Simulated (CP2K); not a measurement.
# C2H4OS (thioacetic acid): a chain of runs, part 2 of 2

CP2K 2026.2. Earlier steps stand in the parts before.

**4. Energy and forces at revPBE/DZVP-MOLOPT-SR-GTH (core potential) (run 5)**

job.inp

```
&GLOBAL
  PROJECT job
  RUN_TYPE ENERGY_FORCE
  PRINT_LEVEL MEDIUM
&END GLOBAL

&FORCE_EVAL
  METHOD Quickstep
  &DFT
    BASIS_SET_FILE_NAME BASIS_MOLOPT
    POTENTIAL_FILE_NAME GTH_POTENTIALS
    ! Quickstep
    &QS
      METHOD GPW
      EPS_DEFAULT 1.0E-10
    &END QS
    &MGRID
      CUTOFF 400
      REL_CUTOFF 50
      NGRIDS 4
    &END MGRID
    ! cluster boundary conditions
    &POISSON
      PERIODIC NONE
      POISSON_SOLVER MULTIPOLE
    &END POISSON
    ! self-consistent field
    &SCF
      SCF_GUESS ATOMIC
      EPS_SCF 1.0E-06
      MAX_SCF 150
      ADDED_MOS 5
      &DIAGONALIZATION
        ALGORITHM STANDARD
      &END DIAGONALIZATION
      &MIXING
        METHOD BROYDEN_MIXING
        ALPHA 0.7
      &END MIXING
    &END SCF
    &XC
      &XC_FUNCTIONAL
        &GGA_X_PBE_R
        &END GGA_X_PBE_R
        &GGA_C_PBE
        &END GGA_C_PBE
      &END XC_FUNCTIONAL
    &END XC
    ! extra output
    &PRINT
      &MOMENTS
        PERIODIC F
        REFERENCE COM
        MAX_MOMENT 1
      &END MOMENTS
      &MO ON
        ENERGIES T
        OCCUPATION_NUMBERS T
        NDIGITS 6
        &EACH
          QS_SCF 0
        &END EACH
        ADD_LAST NUMERIC
      &END MO
      &HIRSHFELD OFF
      &END HIRSHFELD
    &END PRINT
  &END DFT
  &SUBSYS
    ! box in angstrom
    &CELL
      ABC 9.3 11.2 8.7
      PERIODIC NONE
    &END CELL
    &COORD
      UNIT bohr
      C      0.0177823     1.9980452    -0.0301411
      C      0.6015376    -0.7522622    -0.2826652
      O      2.4535448    -1.6835948    -1.1769592
      S     -1.8824507    -2.6909700     0.9525542
      H      1.5792252     3.1155537    -0.7603691
      H     -0.3122583     2.4562282     1.9470037
      H     -1.7006023     2.4330791    -1.0748573
      H     -0.7567786    -4.8760981     0.4254340
    &END COORD
    &TOPOLOGY
      &CENTER_COORDINATES
      &END CENTER_COORDINATES
    &END TOPOLOGY
    &KIND C
      BASIS_SET DZVP-MOLOPT-SR-GTH-q4
      POTENTIAL GTH-PBE-q4
    &END KIND
    &KIND O
      BASIS_SET DZVP-MOLOPT-SR-GTH-q6
      POTENTIAL GTH-PBE-q6
    &END KIND
    &KIND S
      BASIS_SET DZVP-MOLOPT-SR-GTH-q6
      POTENTIAL GTH-PBE-q6
    &END KIND
    &KIND H
      BASIS_SET DZVP-MOLOPT-SR-GTH-q1
      POTENTIAL GTH-PBE-q1
    &END KIND
  &END SUBSYS
  &PRINT
    &FORCES ON
    &END FORCES
  &END PRINT
&END FORCE_EVAL
```

Run with:

```console
$ OMP_NUM_THREADS=1 cp2k.psmp -i job.inp > job.out 2>&1
```

The program printed, cut to the lines that bear on the results:

```text
CP2K| version string:                                       CP2K version 2026.2
[...]
 GLOBAL| Method name                                                        CP2K
[...]
 GLOBAL| Run type                                                   ENERGY_FORCE
[...]
 DFT| Spin restricted Kohn-Sham (RKS) calculation                            RKS
 DFT| Multiplicity                                                             1
[...]
 DFT| Charge                                                                   0
[...]
 FUNCTIONAL| GGA_X_PBE_R:
[...]
 FUNCTIONAL| GGA_C_PBE:
[...]
 QS| Method:                                                                 GPW
[...]
 QS| Density cutoff [a.u.]:                                                200.0
[...]
 QS| Relative density cutoff [a.u.]:                                        25.0
[...]
                             - Atoms:                                          8
[...]
                             - Spherical basis functions:                     72
[...]
 Number of electrons:                                                         24
[...]
     1 NoMix/Diag. 0.70E+00    1.3     0.93843132       -39.3950214988 -3.94E+01
[...]
    21 Broy./Diag. 0.70E+00    1.6     0.00000081       -40.0336416146  3.37E-06
  *** SCF run converged in    21 steps ***
[...]
  Overlap energy of the core charge distribution:               0.00000185293156
  Self energy of the core charge distribution:                -98.01767234862500
  Core Hamiltonian energy:                                     27.75941832042993
  Hartree energy:                                              40.95637050677833
  Exchange-correlation energy:                                -10.73175994614102
  Total energy:                                               -40.03364161462619
[...]
  Dipole moment [Debye]
    X= -0.1305594E+01 Y=  0.1082990E+01 Z=  0.6183351E+00  Total=      1.8054861
  Decoupling Energy:                                               0.0002391652
 ENERGY| Total FORCE_EVAL ( QS ) energy [hartree]            -40.033644035666946
[...]
```

Run time: 37 s. Hardware: 1 thread of Intel Xeon at 2.80GHz (Skylake/Cascade Lake), shared host; peak memory 1.1 GiB.

**5. Energy and forces at revPBE/DZVP-MOLOPT-SR-GTH (core potential) (run 6)**

gas.inp

```
&FORCE_EVAL
  METHOD QS
  &DFT
    BASIS_SET_FILE_NAME BASIS_MOLOPT
    POTENTIAL_FILE_NAME GTH_POTENTIALS
    CHARGE 0
    MULTIPLICITY 1
    &QS
      METHOD GPW
      EPS_DEFAULT 1.0E-10
    &END QS
    &MGRID
      CUTOFF 400
      REL_CUTOFF 50
      NGRIDS 4
    &END MGRID
    &POISSON
      PERIODIC NONE
      POISSON_SOLVER MULTIPOLE
    &END POISSON
    &SCF
      SCF_GUESS ATOMIC
      EPS_SCF 1.0E-06
      MAX_SCF 150
      ADDED_MOS 5
      &DIAGONALIZATION
        ALGORITHM STANDARD
      &END DIAGONALIZATION
      &MIXING
        METHOD BROYDEN_MIXING
        ALPHA 1
      &END MIXING
    &END SCF
    &XC
      &XC_FUNCTIONAL
        &GGA_X_PBE_R
        &END GGA_X_PBE_R
        &GGA_C_PBE
        &END GGA_C_PBE
      &END XC_FUNCTIONAL
    &END XC
    &PRINT
      &MOMENTS
        PERIODIC F
        REFERENCE COM
        MAX_MOMENT 1
      &END MOMENTS
      &MO ON
        ENERGIES T
        OCCUPATION_NUMBERS T
        NDIGITS 6
        &EACH
          QS_SCF 0
        &END EACH
        ADD_LAST NUMERIC
      &END MO
      &HIRSHFELD OFF
      &END HIRSHFELD
    &END PRINT
  &END DFT
  &SUBSYS
    &CELL
      ABC [angstrom] 9.3 11.2 8.7
      PERIODIC NONE
    &END CELL
    &COORD
      UNIT bohr
      C      0.0177823     1.9980452    -0.0301411
      C      0.6015376    -0.7522622    -0.2826652
      O      2.4535448    -1.6835948    -1.1769592
      S     -1.8824507    -2.6909700     0.9525542
      H      1.5792252     3.1155537    -0.7603691
      H     -0.3122583     2.4562282     1.9470037
      H     -1.7006023     2.4330791    -1.0748573
      H     -0.7567786    -4.8760981     0.4254340
    &END COORD
    &TOPOLOGY
      &CENTER_COORDINATES
      &END CENTER_COORDINATES
    &END TOPOLOGY
    &KIND C
      BASIS_SET DZVP-MOLOPT-SR-GTH-q4
      POTENTIAL GTH-PBE-q4
    &END KIND
    &KIND O
      BASIS_SET DZVP-MOLOPT-SR-GTH-q6
      POTENTIAL GTH-PBE-q6
    &END KIND
    &KIND S
      BASIS_SET DZVP-MOLOPT-SR-GTH-q6
      POTENTIAL GTH-PBE-q6
    &END KIND
    &KIND H
      BASIS_SET DZVP-MOLOPT-SR-GTH-q1
      POTENTIAL GTH-PBE-q1
    &END KIND
  &END SUBSYS
  &PRINT
    &FORCES ON
    &END FORCES
  &END PRINT
&END FORCE_EVAL

&GLOBAL
  PROJECT gas
  RUN_TYPE ENERGY_FORCE
  PRINT_LEVEL MEDIUM
&END GLOBAL
```

Run with:

```console
$ OMP_NUM_THREADS=1 cp2k.psmp -i gas.inp -o gas.out
```

The program printed, cut to the lines that bear on the results:

```text
CP2K| version string:                                       CP2K version 2026.2
[...]
 GLOBAL| Method name                                                        CP2K
[...]
 GLOBAL| Run type                                                   ENERGY_FORCE
[...]
 DFT| Spin restricted Kohn-Sham (RKS) calculation                            RKS
 DFT| Multiplicity                                                             1
[...]
 DFT| Charge                                                                   0
[...]
 FUNCTIONAL| GGA_X_PBE_R:
[...]
 FUNCTIONAL| GGA_C_PBE:
[...]
 QS| Method:                                                                 GPW
[...]
 QS| Density cutoff [a.u.]:                                                200.0
[...]
 QS| Relative density cutoff [a.u.]:                                        25.0
[...]
                             - Atoms:                                          8
[...]
                             - Spherical basis functions:                     72
[...]
 Number of electrons:                                                         24
[...]
     1 NoMix/Diag. 0.10E+01    1.4     0.93843132       -39.3950214988 -3.94E+01
[...]
    24 Broy./Diag. 0.10E+01    1.6     0.00000099       -40.0336470641 -1.38E-05
  *** SCF run converged in    24 steps ***
[...]
  Overlap energy of the core charge distribution:               0.00000185293156
  Self energy of the core charge distribution:                -98.01767234862500
  Core Hamiltonian energy:                                     27.75941318950785
  Hartree energy:                                              40.95637117335437
  Exchange-correlation energy:                                -10.73176093127785
  Total energy:                                               -40.03364706410907
[...]
  Dipole moment [Debye]
    X= -0.1305592E+01 Y=  0.1082991E+01 Z=  0.6183339E+00  Total=      1.8054847
  Decoupling Energy:                                               0.0002391654
 ENERGY| Total FORCE_EVAL ( QS ) energy [hartree]            -40.033644035668175
[...]
```

Wall time 41 s (1 thread of Intel Xeon at 2.80GHz (Skylake/Cascade Lake), shared host); peak memory 1.1 GiB.

**6. All runs side by side**

```csv
run,mixing alpha,energy (Eh),dipole moment (D),HOMO energy (eV),LUMO energy (eV),wall time
1,0.05,-40.033644,1.81,-5.97,-1.47,98 s
2,0.1,-40.033644,1.81,-5.97,-1.47,81 s
3,0.2,-40.033644,1.81,-5.97,-1.47,48 s
4,0.4,-40.033644,1.81,-5.97,-1.47,38 s
5,0.7,-40.033644,1.81,-5.97,-1.47,37 s
6,1,-40.033644,1.81,-5.97,-1.47,41 s
```

**7. Outcome**

The summary covers parts 1 to 2.

| quantity | value |
| --- | --- |
| run 6, revPBE/DZVP-MOLOPT-SR-GTH: total energy | -40.03364 Eh |
| run 6, revPBE/DZVP-MOLOPT-SR-GTH: dipole moment | 1.81 D |
| run 6, revPBE/DZVP-MOLOPT-SR-GTH: HOMO energy | -5.97 eV |
| run 6, revPBE/DZVP-MOLOPT-SR-GTH: LUMO energy | -1.47 eV |
| run 6, revPBE/DZVP-MOLOPT-SR-GTH: HOMO–LUMO gap | 4.50 eV |
| run 6, revPBE/DZVP-MOLOPT-SR-GTH: largest force on an atom | 2.213 eV/Å |

Of the runs within 0.1 mEh of the first, run 5 is fastest: 37 s against 98 s. All runs together took 5.7 min, the longest 98 s.
